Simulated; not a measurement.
Reactions of `NCOC=O`.

Calculated with an electronic-structure code (gas phase, PBE0-D4/def2-TZVP geometries, no zero-point term in ΔE). CBS: MP2 limit from def2 TZ/QZ plus the TZ coupled-cluster correction, frozen cores. This one scheme is used for every species. One conformer a species, not always the lowest.

Task: Order these by ΔE at CCSD(T)/CBS, lowest first. (Best estimate.)
A. `NCOC=O` + `CCF` → `NCCCF` + `O=CO`
B. `NCOC=O` + CH₃SH → `CSCN` + `O=CO`
C. `NCOC=O` + H₂S → `O=COCS` + NH₃

Result: B (-4.5 kcal/mol), A (-2.1 kcal/mol), C (+1.3 kcal/mol).

Largest T1 diagnostic: 0.016, for `O=CO`.

Wall times of runs on species here: PBE0-D4/def2-TZVP vibrational analysis (9 runs), 2.9 s to 3.2 min each. They ran on 2 to 4 threads of various AMD EPYC, Arm Neoverse and Intel Xeon processors (where recorded). Some shared hosts; development build.
